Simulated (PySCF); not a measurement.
Predicted microwave data (PySCF 2.14.0, PBE0-D3(BJ)/def2-SVP geometry optimisation, gas phase) for one isomer of C5H7F:

- Rotational constants: A = 7197, B = 3149, C = 2301 MHz
- Dipole components: |μa| = 1.44 D, |μb| = 0.32 D, |μc| = 0.12 D
- Inertial defect: -11.03 u·Å²
- κ: -0.65

**Question.** Which candidate fits, each taken in the one conformer that was computed?
A. `[CH:1]#[C:2][C@@H:3]([CH3:4])[CH2:5][F:6]` with C2–C3–C5–F6 176°
B. `[F:1][C@H:2]1[CH:3]=[CH:4][CH2:5][CH2:6]1` with F1–C2–C3–C4 103°, C3–C4–C5–C6 12°, C4–C5–C6–C2 -20°, F1–C2–C6–C5 -96°
C. `F[C@H]1[C@H]2CC[C@@H]12`
D. `F[C@@H]1C[C@@H]2C[C@@H]21`
E. `C[C@@]12C[C@@H]1[C@H]2F`
F. `[F:1][C:2]1=[CH:3][CH2:4][CH2:5][CH2:6]1` with C2–C3–C4–C5 -13°, C3–C4–C5–C6 20°, C4–C5–C6–C2 -20°, F1–C2–C6–C5 -170°

**Answer.** F. It is FC1=CCCC1, an asymmetric top. The candidates at the same level (rigid rotor, commonest isotopes):

```csv
SMILES,A (MHz),B (MHz),C (MHz),μa (D),μb (D),μc (D),Δ (u·Å²),point group,rotor
FC1=CCCC1,7197,3149,2301,1.44,0.32,0.12,-11.03,–,asymmetric top
F[C@H]1[C@H]2CC[C@@H]12,6121,3536,3439,1.07,1.33,0.00,-78.55,Cs,near-prolate asymmetric top
C#C[C@@H](C)CF,6859,2195,1764,1.05,0.06,0.20,-17.39,C1,asymmetric top
F[C@H]1C=CCC1,6098,3552,2725,1.62,0.18,0.92,-39.69,C1,asymmetric top
F[C@@H]1C[C@@H]2C[C@@H]21,6592,3544,2950,1.50,0.72,0.89,-47.93,C1,asymmetric top
C[C@@]12C[C@@H]1[C@H]2F,5402,3728,2551,1.45,0.11,0.14,-31.03,C1,asymmetric top
```

`F[C@H]1[C@H]2CC[C@@H]12` has C 49 % too high; `F[C@H]1C=CCC1` has C 18 % too high; `F[C@@H]1C[C@@H]2C[C@@H]21` has C 28 % too high; `C#C[C@@H](C)CF` has B 30 % too low; `C[C@@]12C[C@@H]1[C@H]2F` has A 25 % too low. No structure here is proved a minimum.

Timing: 6 timed runs behind this (PBE0-D3(BJ)/def2-SVP geometry optimisation; inputs of 13 atoms) needed 21 to 94 s of wall time each (median 38 s), on one thread of various Arm Neoverse processors (where recorded). Some hosts were shared, so the times are rough.
